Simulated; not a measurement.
**Loss of CH4: C4H9 → C3H5 + CH4**

Species: C4H9 (tert-butyl radical) `C[C](C)C`, doublet; C3H5 `C=[C]C`, doublet; CH4 (methane) `C`, singlet. 

Shapes, held fixed at every level: PBE0-D4/def2-TZVP. Programs: an electronic-structure code. The zero-point and thermal change to 298 K, harmonic and unscaled (PBE0-D4/def2-TZVP), is -11.9 kJ/mol.

Problem. Estimate ΔH(298 K) of this reaction.

Solution. B2PLYP/def2-TZVPP gives ΔH(298 K) = +117.0 kJ/mol; the levels span +94.5 to +168.3. The median of the levels is +125.4. No measured value is set beside it here. Spin contamination: C3H5 (⟨S²⟩ up to 0.91). Open shells run unrestricted unless RO is named. Core time is wall time times threads, on shared x86 and Arm servers, and rough.

| level | kind | ΔH(298 K) (kJ/mol) | core time (sum over the molecules) |
| --- | --- | --- | --- |
| HF/def2-SVP | Hartree–Fock | +108.6 | – |
| HF/def2-TZVPP | Hartree–Fock | +94.5 | – |
| SPW92/def2-TZVPP | LDA | +168.3 | 6.5 s |
| r2SCAN-D4/def2-TZVPP | meta-GGA | +132.0 | 24 s |
| B3LYP-D4/def2-TZVPP | global hybrid | +119.9 | 21 s |
| BHLYP-D4/def2-TZVPP | global hybrid | +130.9 | 19 s |
| r2SCAN0-D4/def2-TZVPP | global hybrid | +141.4 | 28 s |
| B2PLYP/def2-TZVPP | double hybrid | +117.0 | 25 s |

Cost: 27 timed runs behind this (inputs of 5 to 13 atoms) took 0.2 s to 11 min of wall time each (median 2.9 s), on 2 to 4 threads of Intel Xeon Platinum 8488C (where recorded). Some hosts were shared with other jobs. The program was a development build.
